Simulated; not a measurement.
Input file:

```yaml
crystal:
  periodic: [false, false, false]
  atoms:
    - {symbol: Al, position_ang: [0.000000, -0.262630, 2.268004]}
    - {symbol: P, position_ang: [0.000000, 0.435657, -0.007922]}
    - {symbol: P, position_ang: [0.000000, -0.267170, -1.966206]}
    - {symbol: H, position_ang: [0.000000, 1.852797, -0.047687]}
basis:
  gaussian: {orbitals: cc-pVDZ}
magnetization: {spin_polarized: false, initial_magnetization: 2}
correlation: {method: ccsd_t, electrons: valence}
output: {forces: true}
```

```sh
$ dft run in.yaml --threads 1 --pin off --events-out ev --progress --plain --max-ram 2393MiB
```

Task: Roughly how long does this take on 1 thread of Arm Neoverse V2, shared host, and how much host memory?

Result: 27 s wall and 0.2 GiB.

```
611 factors; integrals over basis functions are off by at most 1.2e-3 eV
mean field evaluation 1: about -25139.3907 eV, gradient 1.2e1 eV
mean field evaluation 2: about -25139.4154 eV, gradient 1.2e1 eV
mean field evaluation 4: about -25141.2335 eV, gradient 2.7e0 eV
mean field evaluation 8: about -25141.4359 eV, gradient 6.1e-1 eV
mean field evaluation 16: about -25141.4465 eV, gradient 1.7e-6 eV
mean field evaluation 32: about -25137.4110 eV, gradient 7.5e0 eV
mean field evaluation 64: about -25139.4436 eV, gradient 2.3e-4 eV
mean field evaluation 96: about -25138.0009 eV, gradient 4.4e0 eV
mean field evaluation 128: about -25136.4754 eV, gradient 1.8e1 eV
mean field evaluation 160: about -25137.9868 eV, gradient 2.5e-3 eV
...
cycle   3  -8.01864334 eV  change    1.3e-4 eV  update   1.2e-3
cycle   4  -8.01894999 eV  change   -3.1e-4 eV  update   5.1e-4
cycle   5  -8.01969810 eV  change   -7.5e-4 eV  update   1.6e-4
cycle   6  -8.01995915 eV  change   -2.6e-4 eV  update   6.7e-5
cycle   7  -8.01994443 eV  change    1.5e-5 eV  update   3.1e-5
cycle   8  -8.01991718 eV  change    2.7e-5 eV  update   1.8e-5
cycle   9  -8.01991770 eV  change   -5.3e-7 eV  update   8.3e-6
cycle  10  -8.01991863 eV  change   -9.3e-7 eV  update   3.4e-6
cycle  11  -8.01992042 eV  change   -1.8e-6 eV  update   1.6e-6
cycle  12  -8.01991965 eV  change    7.7e-7 eV  update   6.9e-7
perturbative correction -0.31901276 eV, -0.0117235026 hartree
the calculation of the forces begins
Total energy: -25149.78547364 eV, -924.2375690192 hartree
Atom 0 at     0.000000    -0.262630     2.268004 Å, force     0.000000    -0.062140     0.168891 eV/Å
Atom 1 at     0.000000     0.435657    -0.007922 Å, force    -0.000000     0.230923     0.888933 eV/Å
Atom 2 at     0.000000    -0.267170    -1.966206 Å, force    -0.000000    -0.383854    -1.046591 eV/Å
Atom 3 at     0.000000     1.852797    -0.047687 Å, force     0.000000     0.215070    -0.011233 eV/Å
Dipole moment:    -0.000000     0.061816     0.289821 e Å
```

Forces (eV/Å):
```
Al   0.000 -0.062  0.169
P    0.000  0.231  0.889
P    0.000 -0.384 -1.047
H    0.000  0.215 -0.011
```
